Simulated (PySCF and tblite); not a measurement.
Values are calculated unless marked as measured or tabulated.
C3H6O, numbered as in [CH3:1][CH2:2][CH:3]=[O:4].

The ensemble was built from 90 distance-geometry starts (ETKDG and KDG, MMFF94s, GFN2-xTB) and rests on PBE0-D3(BJ)/def2-SVP geometries. Weights use PBE0-D3(BJ)/def2-TZVP energies plus GFN2-xTB zero-point and thermal terms (modes under about 100 cm⁻¹ blended into free rotors). Symmetry numbers and mirror images are counted. Conformers within 4 kcal/mol (GFN2-xTB free energy) were kept, 5 at most. Run with PySCF (density fitting) and tblite.

Rotational constants are equilibrium values for the commonest isotopes; dipoles come from the energy level named.

Torsions listed: C1–C2–C3–O4. Of a mirror pair one member is shown.

```tsv
conformer	shape	symmetry
1	0°	Cs
2	130°	C1 (pair)
```

(1) Give the rotational constants and dipole components, as needed to look for these species in a jet-cooled rotational spectrum.

Results:

(1) 
| conformer | A (MHz) | B (MHz) | C (MHz) | abs μa (D) | abs μb (D) | abs μc (D) | κ | Ic−Ia−Ib (u Å²) |
| --- | --- | --- | --- | --- | --- | --- | --- | --- |
| 1 | 16817 | 5900 | 4616 | 1.74 | 2.08 | 0.00 | -0.79 | -6.2 |
| 2 | 26876 | 4294 | 4126 | 2.74 | 0.02 | 0.96 | -0.99 | -14.0 |

The calculation behind this (10 atoms in its input) took 30 s on one thread of Arm Neoverse N1. The host was shared with other jobs, which can slow a run.
